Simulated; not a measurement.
# C4H7FO: two torsions, part 2 of 2

How does the energy of C₄H₇FO, SMILES CC(C)(F)C=O change over two coordinates at once? A grid of runs gives the map.

RKS PBE-D4/def2-SVP. Earlier steps stand in the parts before.

**6. Point dihedral C1–C2–C5–O6 = −60°, dihedral H7–C1–C2–C3 = −11°**

input.yaml reads:

```yaml
crystal:
  periodic: [false, false, false]
  atoms:
    - { symbol: C, position_ang: [-0.535639, -1.182357, 0.547974] }
    - { symbol: C, position_ang: [-0.230801, 0.062176, -0.287201] }
    - { symbol: C, position_ang: [0.587778, 1.107397, 0.458794] }
    - { symbol: F, position_ang: [0.472851, -0.344494, -1.433069] }
    - { symbol: C, position_ang: [-1.557386, 0.653278, -0.786025] }
    - { symbol: O, position_ang: [-2.345786, 0.057381, -1.487133] }
    - { symbol: H, position_ang: [0.06419, -1.176403, 1.478723] }
    - { symbol: H, position_ang: [-0.290632, -2.090781, -0.037465] }
    - { symbol: H, position_ang: [-1.60996, -1.219638, 0.817238] }
    - { symbol: H, position_ang: [-0.025997, 1.546019, 1.269009] }
    - { symbol: H, position_ang: [0.887778, 1.920136, -0.231143] }
    - { symbol: H, position_ang: [1.499982, 0.652158, 0.890891] }
    - { symbol: H, position_ang: [-1.716196, 1.723905, -0.448522] }
basis:
  gaussian: { orbitals: def2-SVP }
hamiltonian:
  xc: pbe
  dispersion: d4
output:
  forces: true
```

On the command line:

```bash
> dft run input.yaml --threads 1 --pin off --max-ram 2560MiB --backend cpu --events-out ev --progress --plain --runs-dir out
```

Standard output, shortened:

```text
Warning: RAYON_NUM_THREADS=1 ignored (pool sized by the plan → 1); use --threads N
[...]
Functional definition: PBE
[...]
1329 factors; their error is unknown
[...]
mean field -9008.31111488 eV, -331.0493274194 hartree, gradient 8.9e-6 eV, S^2 0.000000; 0 other end points of the search recorded, 0 dependent functions left out
[...]
reference -9008.31114457 eV, -331.0493285105 hartree; 24, 24 occupied and 95, 95 virtual orbitals, 1329 factors
Total energy: -9008.55577753 eV, -331.0583186058 hartree
Atom 0 at    -0.535639    -1.182357     0.547974 Å, force    -0.058709    -0.076149     0.389729 eV/Å
Atom 1 at    -0.230801     0.062176    -0.287201 Å, force     0.161229    -0.286824    -0.033303 eV/Å
Atom 2 at     0.587778     1.107397     0.458794 Å, force    -0.030618    -0.099612    -0.239363 eV/Å
Atom 3 at     0.472851    -0.344494    -1.433069 Å, force     0.121547     0.143532    -0.069558 eV/Å
Atom 4 at    -1.557386     0.653278    -0.786025 Å, force    -0.048809     0.202268    -0.382541 eV/Å
Atom 5 at    -2.345786     0.057381    -1.487133 Å, force     0.117972     0.139351     0.160108 eV/Å
Atom 6 at     0.064190    -1.176403     1.478723 Å, force    -0.019183    -0.155197     0.015178 eV/Å
Atom 7 at    -0.290632    -2.090781    -0.037465 Å, force    -0.065931     0.100262    -0.020916 eV/Å
Atom 8 at    -1.609960    -1.219638     0.817238 Å, force     0.056632    -0.154470     0.094746 eV/Å
Atom 9 at    -0.025997     1.546019     1.269009 Å, force     0.054912     0.021768     0.121601 eV/Å
Atom 10 at     0.887778     1.920136    -0.231143 Å, force    -0.000357     0.057186     0.001325 eV/Å
Atom 11 at     1.499982     0.652158     0.890891 Å, force    -0.021749     0.040636     0.007818 eV/Å
Atom 12 at    -1.716196     1.723905    -0.448522 Å, force    -0.266934     0.067251    -0.044824 eV/Å
Dipole moment:     0.199054     0.200498     0.554014 e Å
```

Run time: 4.6 s. Hardware: 1 thread of Arm Neoverse V1, shared host; peak memory 0.14 GiB.

That is 33.7 kJ/mol from the zero.

**7. All points together**

132 points were computed. Energies in kJ/mol, from the relaxed molecule at the same level:

```csv
"dihedral H7–C1–C2–C3 (°) ↓, dihedral C1–C2–C5–O6 (°) →",−180,−150,−120,−90,−60,−30,0,30,60,90,120,150
151,26.7,22.9,18.8,22.6,25.6,20.7,14.6,11.8,10.0,7.6,11.4,21.1
133,33.0,28.8,24.3,28.9,33.3,27.8,19.7,16.6,16.0,14.0,17.3,27.0
115,34.3,29.8,24.7,29.5,35.4,30.8,21.1,16.0,16.1,15.6,19.1,28.4
97,29.5,25.1,19.6,23.9,30.3,27.0,17.5,10.6,10.0,10.9,15.2,23.9
79,22.6,18.7,13.3,16.8,22.4,19.9,11.8,5.1,3.0,3.9,8.9,17.4
61,19.2,15.6,10.9,13.8,17.9,15.3,8.7,3.6,0.8,0.3,5.3,14.2
43,22.0,18.3,14.1,17.3,20.3,16.5,10.8,7.2,4.8,2.8,7.2,16.7
25,28.7,24.6,20.3,24.4,27.9,22.8,16.2,13.3,11.8,9.3,13.0,22.8
7,33.7,29.2,24.4,29.1,34.2,29.0,20.3,16.7,16.3,14.6,18.0,27.6
−11,32.7,28.2,22.8,27.4,33.7,29.8,20.0,14.2,14.1,14.1,17.8,26.9
−29,26.7,22.5,16.9,20.8,27.1,24.3,15.3,8.2,7.1,8.2,12.7,21.3
```

On the same grid, largest force on an atom (eV/Å):

```tsv
dihedral H7–C1–C2–C3 (°) ↓, dihedral C1–C2–C5–O6 (°) →	−180	−150	−120	−90	−60	−30	0	30	60	90	120	150
151	0.60	0.71	0.82	0.65	0.51	1.01	1.02	0.67	0.25	0.30	0.50	0.72
133	0.70	0.79	0.90	0.73	0.48	0.94	1.03	0.71	0.41	0.36	0.44	0.64
115	0.68	0.86	0.96	0.78	0.51	0.84	1.02	0.77	0.46	0.38	0.35	0.52
97	0.54	0.86	0.95	0.75	0.41	0.80	1.00	0.80	0.41	0.26	0.28	0.47
79	0.49	0.78	0.89	0.68	0.42	0.85	0.99	0.78	0.37	0.13	0.32	0.52
61	0.49	0.68	0.80	0.59	0.46	0.93	0.99	0.72	0.28	0.11	0.42	0.63
43	0.52	0.63	0.75	0.56	0.46	0.98	1.00	0.66	0.18	0.21	0.48	0.70
25	0.64	0.66	0.78	0.61	0.43	0.97	1.01	0.65	0.25	0.30	0.48	0.69
7	0.71	0.74	0.85	0.68	0.46	0.90	1.02	0.70	0.39	0.34	0.42	0.60
−11	0.64	0.79	0.88	0.70	0.44	0.82	1.01	0.75	0.39	0.32	0.36	0.52
−29	0.50	0.76	0.86	0.65	0.38	0.83	1.00	0.77	0.34	0.19	0.36	0.53
```

Energy (kJ/mol) at eleven even steps along the easiest path on the interpolated surface, from dihedral C1–C2–C5–O6 = 90°, dihedral H7–C1–C2–C3 = 61°: 0.0, 0.5, 2.0, 4.6, 7.8, 11.9, 15.9, 17.8, 16.4, 13.2, 10.8.

**8. What came out**

The summary covers parts 1 to 2.

```
                       quantity                                                                                                                                                       value
                   lowest point                                                                                         dihedral C1–C2–C5–O6 = 90°, dihedral H7–C1–C2–C3 = 61°, 0.32 kJ/mol
         highest computed point                                                                      dihedral C1–C2–C5–O6 = −60°, dihedral H7–C1–C2–C3 = 115°, 35.1 kJ/mol above the lowest
largest force on an atom (eV/Å)  0.11 at dihedral C1–C2–C5–O6 = 90°, dihedral H7–C1–C2–C3 = 61° to 1.03 at dihedral C1–C2–C5–O6 = 0°, dihedral H7–C1–C2–C3 = 133°; 0.11 at the lowest point
        time for the whole task                                                                                                                             12 min on 1 thread, shared host
```

The lowest computed point is at dihedral C1–C2–C5–O6 = 90°, dihedral H7–C1–C2–C3 = 61°, 0.32 kJ/mol from the relaxed molecule at the same level. There is a further well near dihedral C1–C2–C5–O6 = −120°, dihedral H7–C1–C2–C3 = 61° (10.6 kJ/mol above the lowest at that grid point). The highest computed point, dihedral C1–C2–C5–O6 = −60°, dihedral H7–C1–C2–C3 = 115°, lies 35.1 kJ/mol above the lowest. On the interpolated surface the easiest way out of the lowest well to the well at dihedral C1–C2–C5–O6 = −120°, dihedral H7–C1–C2–C3 = 61° passes a barrier of about 18 kJ/mol. Round the minimum the valley is somewhat tilted: raising dihedral C1–C2–C5–O6 shifts the best value of dihedral H7–C1–C2–C3 downwards (coupling k₁₂/√(k₁₁k₂₂) about 0.3).
